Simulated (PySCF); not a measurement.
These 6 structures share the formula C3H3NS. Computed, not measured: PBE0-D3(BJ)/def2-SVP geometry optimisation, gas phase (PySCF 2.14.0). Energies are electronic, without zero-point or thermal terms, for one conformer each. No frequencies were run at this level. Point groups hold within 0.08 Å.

Task: Rank from lowest to highest electronic energy at this level (kJ/mol).
A. `c1cnsc1` (isothiazole)
B. `c1cscn1` (thiazole)
C. `N#C[C@@H]1CS1`
D. `[CH2:1]=[CH:2][S:3][C:4]#[N:5]` with C1–C2–S3–C4 -176°
E. `[N:1]#[C:2][CH2:3][CH:4]=[S:5]` with C2–C3–C4–S5 -135°
F. `CC(=S)C#N`

Result: B (0.0), A (22.2), F (97.2), C (98.3), E (114.0), D (142.9).

As drawn, the lowest has an aromatic ring, which the highest lacks; the highest has a C≡N group and a C=C bond outside aromatic rings, which the lowest lacks. Neighbours about 10 kJ/mol apart or less (CC(=S)C#N and N#C[C@@H]1CS1) can change places with a better method, another conformer or zero-point energy.

| SMILES | E (Eh) | E rel (kJ/mol) | dipole (D) | point group | A, B, C (MHz) |
| --- | --- | --- | --- | --- | --- |
| c1cscn1 | -568.47083 | 0.0 | 1.54 | Cs | 8565, 5503, 3350 |
| c1cnsc1 | -568.46237 | 22.2 | 2.44 | Cs | 8276, 5821, 3418 |
| CC(=S)C#N | -568.43379 | 97.2 | 3.22 | Cs | 6412, 3226, 2175 |
| N#C[C@@H]1CS1 | -568.43338 | 98.3 | 3.64 | C1 | 11101, 2710, 2404 |
| N#CCC=S | -568.42742 | 114.0 | 2.65 | C1 | 20897, 1690, 1640 |
| C=CSC#N | -568.41640 | 142.9 | 3.78 | near Cs | 14732, 2293, 1985 |

Task: How do the relative energies change in single points at PBE0/pcSseg-1 (no added dispersion term) on the same geometries?

Result: 
```tsv
SMILES	PBE0-D3(BJ)/def2-SVP (kJ/mol)	PBE0/pcSseg-1 (kJ/mol)	shift
c1cscn1	0.0	0.0	0.0
c1cnsc1	22.2	19.0	-3.2
CC(=S)C#N	97.2	84.4	-12.8
N#C[C@@H]1CS1	98.3	85.8	-12.5
N#CCC=S	114.0	99.1	-14.9
C=CSC#N	142.9	127.1	-15.8
```

Each column counts from its own lowest isomer. The order is unchanged; the largest shift is 15.8 kJ/mol.

Wall-clock times with 8 atoms in the input: PBE0/pcSseg-1 NMR shielding (6 runs), 5.8 to 9.8 s each; PBE0-D3(BJ)/def2-SVP geometry optimisation (6 runs), 7.3 to 25 s each. They ran on one thread of Arm Neoverse V1 (where recorded). Each time covers all that its run computed. Some hosts were shared with other jobs.
